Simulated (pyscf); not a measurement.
Elementary routes open to Cl–BH–Cl (SMILES ClBCl) + H₂C=CH₂ (SMILES C=C) in the gas phase (singlet surface):
A. HCl (SMILES Cl) + H₂C=CH–BH–Cl (SMILES C=CBCl) (B–Cl, C–H broken; Cl–H, B–C formed)
B. Cl–BH–CH₂–CH₂–Cl (SMILES ClBCCCl) (B–Cl broken; C–Cl, B–C formed)

Structures and frequencies: ωB97X-D3(BJ)/def2-SVP in PySCF.

### Question
Rank the routes by free-energy barrier at 298 K, lowest first, for ωB97M-D3(BJ)/def2-TZVP energies (ideal gas, 1 atm, RRHO with modes under 100 cm⁻¹ raised to 100, one conformer, R ln 2 for chiral ones without a mode under 150 cm⁻¹).

### Answer
B (33.7 kcal/mol), A (45.7 kcal/mol)

Route B is the fastest of these, ahead of the next by 12.0 kcal/mol. The most stable products are those of B (ΔG = +11.0 kcal/mol), so kinetics and thermodynamics agree. At 1200 K B is still the fastest. Only these routes are compared; each barrier is that of the saddle found, and lower ones may exist.
